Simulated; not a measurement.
Bond length: B3LYP/6-31G* against CCSD(T) for 11 species with Si–H bonds (Å; each level at its own relaxed geometries; where no basis is named, def2-TZVP; correlated levels with the program's default frozen cores; DFT functionals carry a dispersion term only where D3 is named; B3LYP without a tag has the VWN-RPA local term). [H3Si2]+ is here the unbridged isomer H3Si–Si+, and CH4Si is silene, H2C=SiH2.

| species | quantity | B3LYP/6-31G* |
|---|---|---|
| [H3Si2]+, singlet | mean Si–H bond | 1.485 |
| SiHCl, singlet | mean Si–H bond | 1.533 |
| SiHF, singlet | mean Si–H bond | 1.547 |
| SiH4, singlet | mean Si–H bond | 1.486 |
| CH4Si, singlet | mean Si–H bond | 1.479 |
| [H3Si]+, singlet | mean Si–H bond | 1.472 |
| SiH(SiH3), singlet | mean Si–H bond | 1.503 |
| [SiH2F]+, singlet | mean Si–H bond | 1.470 |
| SiH2, singlet | mean Si–H bond | 1.531 |
| SiH(OH), singlet | mean Si–H bond | 1.533 |
| [H3OSi]+, singlet | mean Si–H bond | 1.469 |

Task: Predict the sign and size of the difference between B3LYP/6-31G* and CCSD(T) for these rows.

Result: Over these rows B3LYP/6-31G* lies above CCSD(T) in 11 and below it in 0. Mean signed difference +0.009 Å (median +0.007), mean absolute 0.009 Å. Range: +0.005 ([H3Si2]+, singlet) to +0.018 (SiHF, singlet); nearest: [H3Si2]+, singlet; SiH4, singlet; CH4Si, singlet.

| species | quantity | B3LYP/6-31G* | CCSD(T) | B3LYP/6-31G* − CCSD(T) |
|---|---|---|---|---|
| [H3Si2]+, singlet | mean Si–H bond | 1.485 | 1.480 | +0.005 |
| SiH4, singlet | mean Si–H bond | 1.486 | 1.481 | +0.005 |
| CH4Si, singlet | mean Si–H bond | 1.479 | 1.474 | +0.005 |
| [H3OSi]+, singlet | mean Si–H bond | 1.469 | 1.463 | +0.006 |
| [H3Si]+, singlet | mean Si–H bond | 1.472 | 1.466 | +0.007 |
| SiH(SiH3), singlet | mean Si–H bond | 1.503 | 1.496 | +0.007 |
| [SiH2F]+, singlet | mean Si–H bond | 1.470 | 1.462 | +0.008 |
| SiH(OH), singlet | mean Si–H bond | 1.533 | 1.522 | +0.011 |
| SiH2, singlet | mean Si–H bond | 1.531 | 1.518 | +0.012 |
| SiHCl, singlet | mean Si–H bond | 1.533 | 1.520 | +0.013 |
| SiHF, singlet | mean Si–H bond | 1.547 | 1.529 | +0.018 |

CCSD(T) is a level with limits of its own, so these are differences from it and not errors. How the rows were picked: each rests on the lowest structure that CCSD(T) found for a species, here main-group singlets alone whose bonds of this kind lie within 0.06 Å of each other, and only if it has the bonds drawn (isomer and cluster sets apart). 11 such values of this class stand on points that pass the checks (modes over 15 cm⁻¹, clear bonding, no singlet with degenerate open orbitals and, where defined, T1 under 0.022 for singlets or 0.03 for open shells and <S²> within 0.1 of the pure value); d metals and atoms beyond krypton are not taken. For 11 of them B3LYP/6-31G* reaches like points (same bonds, angles within 12°, torsions within 30°, angle sums at three-coordinate atoms within 8°) that pass too. All of them are shown. Differences are taken before rounding.

[H3Si2]+, singlet, SiHCl, singlet, SiHF, singlet, CH4Si, singlet, SiH(SiH3), singlet, SiH2, singlet, SiH(OH), singlet: The log notes that the restricted HF determinant, a minimum among restricted ones, is lowered by spin polarisation, as is common in HF with low-lying triplets, stretched bonds or diradicals.
